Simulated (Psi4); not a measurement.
# wB97X-D/6-31G(d) (spherical functions, sweep point 3) run of NO2F (nitryl fluoride)

Aim: vibrational wavenumbers of NO2F (nitryl fluoride). 

Program for the calculation: Psi4 1.11.

7 further runs of the same task are left out: 7 set aside as unsound or not needed.

## Step 1: The molecule

The species is NO2F (4 atoms), meant as a singlet with charge 0. As SMILES, `O=[N+]([O-])F`. The shape was relaxed beforehand at wB97X-D/6-31G*.

Bond lengths: O1–N2 1.188 Å, N2–O3 1.188 Å, N2–F4 1.425 Å. Angles: O1–N2–O3 134.2°, O1–N2–F4 112.9°, O3–N2–F4 112.9°.

## Step 2: Vibrational wavenumbers at wB97X-D/6-31G(d) (spherical functions, sweep point 3)

File calc.in:

```
memory 1600 MB

molecule {
  0 1
  O      0.189806     0.475070     1.131207
  N      0.071204    -0.064120     0.079608
  O      0.481031    -1.079201    -0.381160
  F     -0.743336     0.669420    -0.831106
  symmetry c1
}

set globals {
  basis                      6-31G*
  puream                     true
  scf_type                   pk
  dft_radial_points          35
  dft_spherical_points       110
  rotational_symmetry_number 2
}

e_tot, wfn = freq("wb97x-d", return_wfn=True)
```

Command:

```
$ psi4 calc.in calc.out -n 1
```

calc.out:

```text
Psi4 1.11 release

         ----------------------------------------------------------
                                   FINDIF
         ----------------------------------------------------------

  Using finite-differences of gradients to determine vibrational frequencies and
  normal modes. Resulting frequencies are only valid at stationary points.
    Generating geometries for use with 3-point formula.
    Displacement size will be 5.00e-03.
    Number of atoms is 4.
    Number of irreps is 1.
    Number of SALCs is 9.
    Translations projected? 1. Rotations projected? 0.
    Index of SALCs per irrep:
      1 :  0  1  2  3  4  5  6  7  8
    Number of SALCs per irrep:
      Irrep 1: 9
    Number of geometries (including reference) is 19.
    Number of displacements per irrep:
      Irrep 1: 18
 19 displacements needed ...

  //>>>>>>>>>>>>>>>>>>>>>>>>>>>>>>>>>>>//
  //    FiniteDifference Computations  //
  //<<<<<<<<<<<<<<<<<<<<<<<<<<<<<<<<<<<//

    -----------------------------------------------------------------------
                               Psi4 1.11 release

    h
    h
    h

    -----------------------------------------------------------------------

gradient() will perform analytic gradient computation.

   => Loading Basis Set <=

    Name: 6-31G*
    Role: ORBITAL
    Keyword: BASIS

   => WB97X-D: Empirical Dispersion <=

    Chai and Head-Gordon Dispersion Correction

        s6 =       1.000000

         ---------------------------------------------------------
                                   SCF
                              RKS Reference
                        1 Threads,   1525 MiB Core
         ---------------------------------------------------------

  ==> Geometry <==

    Molecular point group: c1
    Full point group: C1

    Geometry (in Bohr), charge = 0, multiplicity = 1:

       Center              X                  Y                   Z               Mass
    ------------   -----------------  -----------------  -----------------  -----------------
         O            0.428323927542     0.835033671471     2.215538331651    15.994914619570
         N            0.204198629610    -0.183887758115     0.228304227846    14.003074004430
         O            0.978659418428    -2.102112843271    -0.642421099529    15.994914619570
         F           -1.335058888620     1.202301943954    -1.492695810774    18.998403162730

  Running in c1 symmetry.

  Rotational constants: A =      0.44026  B =      0.39114  C =      0.20713 [cm^-1]
  Rotational constants: A =  13198.57564  B =  11726.21976  C =   6209.45512 [MHz]
  Nuclear repulsion =  123.702002947756100

  Charge       = 0
  Multiplicity = 1
  Electrons    = 32
  Nalpha       = 16
  Nbeta        = 16

  ==> Algorithm <==

  SCF Algorithm Type is PK.
  DIIS enabled.
  MOM disabled.
  Fractional occupation disabled.
  Guess Type is SAD.
  Energy threshold   = 1.00e-08
  Density threshold  = 1.00e-08
  Integral threshold = 1.00e-12

  ==> Primary Basis <==

  Basis Set: 6-31G*
    Blend: 6-31G*
    Number of shells: 24
    Number of basis functions: 56
    Number of Cartesian functions: 60
    Spherical Harmonics?: true
    Max angular momentum: 2

  ==> DFT Potential <==

   => LibXC <=

    Version 7.1.2

   => Composite Functional: WB97X-D <=

    wB97X-D Hyb-GGA Exchange-Correlation Functional

    Deriv               =              1
    GGA                 =           TRUE
    Meta                =          FALSE

    Exchange Hybrid     =           TRUE
    MP2 Hybrid          =          FALSE

   => Exchange-Correlation Functionals <=

    1.0000   wB97X-D range-separated functional

   => Exact (HF) Exchange <=

    0.7780            HF,LR [omega = 0.2000]
    0.2220               HF

   => LibXC Density Thresholds  <==

    XC_HYB_GGA_XC_WB97X_D:  1.00E-14

   => Molecular Quadrature <=

    Radial Scheme          =       TREUTLER
    Pruning Scheme         =           NONE
    Nuclear Scheme         =       TREUTLER

    Blocking Scheme        =         OCTREE
    BS radius alpha        =              1
    Pruning alpha          =              1
    Radial Points          =             35
    Spherical Points       =            110
    Total Points           =          14692
    Total Blocks           =            156
    Max Points             =            249
    Max Functions          =             56
    Weights Tolerance      =       1.00E-15

  ==> Integral Setup <==

  Using in-core PK algorithm.
   Calculation information:
      Number of atoms:                   4
      Number of AO shells:              24
      Number of primitives:             60
      Number of atomic orbitals:        60
      Number of basis functions:        56

      Integral cutoff                 1.00e-12
      Number of threads:                 1

  Performing in-core PK
  Using 3823218 doubles for integral storage.
  We computed 44025 shell quartets total.
  Whereas there are 45150 unique shell quartets.

  Computing range-separated integrals for PK
  We computed 44025 wK shell quartets total.
  Whereas there are 45150 wK unique shell quartets.

  ==> DiskJK: Disk-Based J/K Matrices <==

    J tasked:                  Yes
    K tasked:                  Yes
    wK tasked:                 Yes
    Omega:               2.000E-01
    Memory [MiB]:             1120
    Schwarz Cutoff:          1E-12

  Cached 100.0% of DFT collocation blocks in 0.023 [GiB].

  Minimum eigenvalue in the overlap matrix is 5.3853317691E-03.
  Reciprocal condition number of the overlap matrix is 1.4311818461E-03.
    Using symmetric orthogonalization.

  ==> Pre-Iterations <==

[... 12 lines left out ...]
                        Total Energy        Delta E     RMS |[F,P]|
[... 12 lines left out ...]
   @RKS iter  11:  -304.78406269027880   -9.54969e-12   6.97690e-08 DIIS
[... 60 lines left out ...]
 Dipole X            :         -0.6874603            0.6697272           -0.0177331
[... 178 lines left out ...]
   @RKS iter   6:  -304.78406009796663   -2.38993e-05   2.57228e-05 DIIS
[... 25 lines left out ...]
    Two-Electron Energy =                 260.4090724524708662
[... 150 lines left out ...]
   @RKS iter   1:  -304.55961251114974   -1.11566e-01   1.42400e-02 DIIS/ADIIS
[... 11 lines left out ...]
  Energy and wave function converged.
[... 39 lines left out ...]
 Dipole Z            :         -0.7688647            0.7488052           -0.0200596
[... 136 lines left out ...]
   @RKS iter   8:  -304.78406934000549   -2.30799e-07   8.26057e-06 DIIS
[... 25 lines left out ...]
    Empirical Dispersion Energy =          -0.0001292409924212
[... 150 lines left out ...]
   @RKS iter   3:  -304.78239188958287   -4.54969e-01   1.30469e-03 DIIS/ADIIS
[... 22 lines left out ...]
  @RKS Final Energy:  -304.78405538735501
[... 134 lines left out ...]
    Weights Tolerance      =       1.00E-15
[... 52 lines left out ...]
   @RKS iter  10:  -304.78407179289235   -5.53166e-09   1.03965e-07 DIIS
[... 25 lines left out ...]
    Total Energy =                       -304.7840717929414041
[... 172 lines left out ...]
   @RKS iter   5:  -304.78402519190576   -6.37506e-04   1.27934e-04 DIIS/ADIIS
[... 25 lines left out ...]
    One-Electron Energy =                -664.5652894427258843
[... 172 lines left out ...]
   @RKS iter SAD:  -304.44809427223066   -3.04448e+02   0.00000e+00
[... 11 lines left out ...]
   @RKS iter  12:  -304.78406011112753   -1.59162e-12   4.09014e-09 DIIS
[... 39 lines left out ...]
 Dipole Y            :          0.6201856           -0.6031302            0.0170554
[... 136 lines left out ...]
   @RKS iter   7:  -304.78406414628080   -2.15563e-06   6.73940e-06 DIIS
[... 25 lines left out ...]
    DFT Exchange-Correlation Energy =     -24.2807877330762523
[... 150 lines left out ...]
   @RKS iter   2:  -304.32850116195414    2.31307e-01   2.11462e-02 DIIS/ADIIS
[... 17 lines left out ...]
    Final Occupation by Irrep:
[... 74 lines left out ...]
    Weights Tolerance      =       1.00E-15
[... 95 lines left out ...]
   @RKS iter   9:  -304.78405756700431   -1.90412e-07   9.02804e-07 DIIS
[... 25 lines left out ...]
    VV10 Nonlocal Energy =                  0.0000000000000000
[... 150 lines left out ...]
   @RKS iter   4:  -304.78339972691748   -1.00482e-03   7.92687e-04 DIIS/ADIIS
[... 25 lines left out ...]
    Nuclear Repulsion Energy =            123.7093766764104004
[... 149 lines left out ...]
                        Total Energy        Delta E     RMS |[F,P]|
[... 12 lines left out ...]
   @RKS iter  11:  -304.78406115847002   -4.80327e-11   2.39799e-08 DIIS
[... 39 lines left out ...]
 Dipole X            :         -0.6867322            0.6697272           -0.0170050
[... 136 lines left out ...]
   @RKS iter   6:  -304.78406277606467   -2.38936e-05   2.57464e-05 DIIS
[... 25 lines left out ...]
    Two-Electron Energy =                 260.4183869660164987
[... 150 lines left out ...]
   @RKS iter   1:  -304.55960437623247   -1.12132e-01   1.42399e-02 DIIS/ADIIS
[... 11 lines left out ...]
  Energy and wave function converged.
[... 39 lines left out ...]
 Dipole Z            :         -0.7682804            0.7488052           -0.0194753
[... 136 lines left out ...]
   @RKS iter   8:  -304.78405499715632   -2.39951e-07   7.69685e-06 DIIS
[... 25 lines left out ...]
    Empirical Dispersion Energy =          -0.0001294108497218
[... 150 lines left out ...]
   @RKS iter   3:  -304.78241232159320   -4.54001e-01   1.30206e-03 DIIS/ADIIS
[... 22 lines left out ...]
  @RKS Final Energy:  -304.78406904072017
[... 134 lines left out ...]
    Weights Tolerance      =       1.00E-15
[... 30 lines left out ...]
   @RKS iter  10:  -304.78405917544001   -7.97513e-09   1.06662e-07 DIIS
[... 25 lines left out ...]
    Total Energy =                       -304.7840591754904835
[... 150 lines left out ...]
   @RKS iter   5:  -304.78403953182254   -6.34365e-04   1.27886e-04 DIIS/ADIIS
[... 46 lines left out ...]
    One-Electron Energy =                -664.6061574361006024
[... 103 lines left out ...]
  projected mass-weighted Hessian: Symmetric? True   Hermitian? True   Lin Dep Dim?  6 (6)
[... 9 lines left out ...]
  Vibration                       7                   8                   9
  Freq [cm^-1]                 628.2390            645.3829            790.3489
  Irrep                           A                   A                   A
  Reduced mass [u]             16.6312             17.5898             14.4811
  Force const [mDyne/A]         3.8674              4.3166              5.3295
  Turning point v=0 [a0]        0.1073              0.1030              0.1026
  RMS dev v=0 [a0 u^1/2]        0.3096              0.3054              0.2760
  IR activ [km/mol]             4.3395             15.7135             16.6517
  Char temp [K]                903.8961            928.5622           1137.1360
  ----------------------------------------------------------------------------------
      1   O                0.26 -0.14  0.43   -0.27  0.38 -0.12   -0.24 -0.14  0.10
      2   N               -0.05  0.27  0.26   -0.01  0.01 -0.01    0.72  0.43 -0.30
      3   O               -0.31  0.37 -0.21   -0.21  0.06 -0.43   -0.24 -0.14  0.10
      4   F                0.07 -0.39 -0.38    0.42 -0.38  0.47   -0.13 -0.08  0.05

  Vibration                       10                  11                  12
  Freq [cm^-1]                 888.4522           1419.9635           1925.5233
  Irrep                           A                   A                   A
  Reduced mass [u]             15.2962             15.3103             14.6275
  Force const [mDyne/A]         7.1138             18.1882             31.9534
  Turning point v=0 [a0]        0.0941              0.0744              0.0654
  RMS dev v=0 [a0 u^1/2]        0.2603              0.2059              0.1768
  IR activ [km/mol]            235.4161            202.9297            476.6824
  Char temp [K]               1278.2849           2043.0113           2770.3993
  ----------------------------------------------------------------------------------
      1   O               -0.12  0.36  0.21    0.08  0.22  0.52   -0.04 -0.18 -0.35
      2   N                0.41 -0.37  0.46   -0.34  0.30 -0.37   -0.11  0.59  0.57
      3   O               -0.01 -0.24 -0.37    0.22 -0.50 -0.18    0.14 -0.34 -0.15
      4   F               -0.19  0.17 -0.21   -0.01  0.01 -0.01   -0.00  0.00  0.00

  ==> Thermochemistry Components <==

  Entropy, S
    Electronic S                             0.000 [cal/(mol K)]        0.000 [J/(mol K)]       0.00000000 [mEh/K] (multiplicity = 1)
    Translational S                         38.434 [cal/(mol K)]      160.806 [J/(mol K)]       0.06124770 [mEh/K] (mol. weight = 64.9913 [u], P = 101325.00 [Pa])
    Rotational S                            21.952 [cal/(mol K)]       91.847 [J/(mol K)]       0.03498273 [mEh/K] (symmetry no. = 2)
    Vibrational S                            1.161 [cal/(mol K)]        4.859 [J/(mol K)]       0.00185065 [mEh/K]
  Total S                                   61.547 [cal/(mol K)]      257.512 [J/(mol K)]       0.09808108 [mEh/K]
  Correction S                               0.000 [cal/(mol K)]        0.000 [J/(mol K)]       0.00000000 [mEh/K]

  Constant volume heat capacity, Cv
    Electronic Cv                            0.000 [cal/(mol K)]        0.000 [J/(mol K)]       0.00000000 [mEh/K]
    Translational Cv                         2.981 [cal/(mol K)]       12.472 [J/(mol K)]       0.00475022 [mEh/K]
    Rotational Cv                            2.981 [cal/(mol K)]       12.472 [J/(mol K)]       0.00475022 [mEh/K]
    Vibrational Cv                           3.207 [cal/(mol K)]       13.419 [J/(mol K)]       0.00511112 [mEh/K]
  Total Cv                                   9.169 [cal/(mol K)]       38.363 [J/(mol K)]       0.01461155 [mEh/K]
  Correction Cv                              0.000 [cal/(mol K)]        0.000 [J/(mol K)]       0.00000000 [mEh/K]

  Constant pressure heat capacity, Cp
    Electronic Cp                            0.000 [cal/(mol K)]        0.000 [J/(mol K)]       0.00000000 [mEh/K]
    Translational Cp                         4.968 [cal/(mol K)]       20.786 [J/(mol K)]       0.00791703 [mEh/K]
    Rotational Cp                            2.981 [cal/(mol K)]       12.472 [J/(mol K)]       0.00475022 [mEh/K]
    Vibrational Cp                           3.207 [cal/(mol K)]       13.419 [J/(mol K)]       0.00511112 [mEh/K]
  Total Cp                                  11.156 [cal/(mol K)]       46.677 [J/(mol K)]       0.01777836 [mEh/K]
  Correction Cp                              0.000 [cal/(mol K)]        0.000 [J/(mol K)]       0.00000000 [mEh/K]

  ==> Thermochemistry Energy Analysis <==

  Raw electronic energy, E_e
  Total E_e, Electronic energy at well bottom                                          -304.78406269 [Eh]

  Zero-point vibrational energy, ZPVE = Sum_i omega_i / 2,  E_0 = E_e + ZPVE
    Vibrational ZPVE                         9.003 [kcal/mol]       37.670 [kJ/mol]       0.01434769 [Eh]        3148.955 [cm^-1]
  Correction ZPVE to E_e                     9.003 [kcal/mol]       37.670 [kJ/mol]       0.01434769 [Eh]        3148.955 [cm^-1]
  Total E_0, Enthalpy at 0 [K]                                                         -304.76971500 [Eh]
  *** Absolute enthalpy, not an enthalpy of formation ***

  Thermal (internal) energy, E (includes ZPVE and finite-temperature corrections)
    Electronic contrib to E beyond E_e       0.000 [kcal/mol]        0.000 [kJ/mol]       0.00000000 [Eh]
    Translational contrib to E               0.889 [kcal/mol]        3.718 [kJ/mol]       0.00141628 [Eh]
    Rotational contrib to E                  0.889 [kcal/mol]        3.718 [kJ/mol]       0.00141628 [Eh]
    Vibrational contrib to E                 9.271 [kcal/mol]       38.791 [kJ/mol]       0.01477469 [Eh]
  Correction E                              11.049 [kcal/mol]       46.228 [kJ/mol]       0.01760724 [Eh]
  Total E, Thermal (internal) energy at  298.15 [K]                                    -304.76645545 [Eh]

  Enthalpy, H_trans = E_trans + k_B * T = E_trans + P * V
    Electronic contrib to H beyond E_e       0.000 [kcal/mol]        0.000 [kJ/mol]       0.00000000 [Eh]
    Translational contrib to H               1.481 [kcal/mol]        6.197 [kJ/mol]       0.00236046 [Eh]
    Rotational contrib to H                  0.889 [kcal/mol]        3.718 [kJ/mol]       0.00141628 [Eh]
    Vibrational contrib to H                 9.271 [kcal/mol]       38.791 [kJ/mol]       0.01477469 [Eh]
  Correction H                              11.641 [kcal/mol]       48.707 [kJ/mol]       0.01855143 [Eh]
  Total H, Enthalpy at  298.15 [K]                                                     -304.76551126 [Eh]
  *** Absolute enthalpy, not an enthalpy of formation ***

  Gibbs free energy, G = H - T * S
    Electronic contrib to G beyond E_e       0.000 [kcal/mol]        0.000 [kJ/mol]       0.00000000 [Eh]
    Translational contrib to G              -9.978 [kcal/mol]      -41.747 [kJ/mol]      -0.01590054 [Eh]
    Rotational contrib to G                 -5.656 [kcal/mol]      -23.666 [kJ/mol]      -0.00901382 [Eh]
    Vibrational contrib to G                 8.925 [kcal/mol]       37.342 [kJ/mol]       0.01422292 [Eh]
  Correction G                              -6.709 [kcal/mol]      -28.070 [kJ/mol]      -0.01069144 [Eh]
  Total G, Gibbs energy at  298.15 [K]                                                 -304.79475413 [Eh]
  *** Absolute Gibbs energy, not a free energy of formation ***

    Psi4 run time: 0:00:58.80

[set-up sections that repeat, and orbital energies of the middle runs, are left out above]
```

Wall time 61 s (1 thread of Intel Xeon at 2.70GHz, shared host); peak memory 0.28 GiB.

## Step 3: Results

At wB97X-D/6-31G* (spherical functions, sweep point 3):

| quantity | value |
| --- | --- |
| total energy | -304.78406 Eh |
| dipole moment | 0.08 D |
| dispersion energy | -0.34 kJ/mol |
| lowest harmonic wavenumber | 628 cm⁻¹ |
| highest harmonic wavenumber | 1926 cm⁻¹ |
| zero-point energy | 37.7 kJ/mol |
| ideal-gas entropy at 298.15 K (symmetry number 2 as used) | 61.5 cal/(mol K) |

All 6 modes are real, so the shape is a minimum at this level.
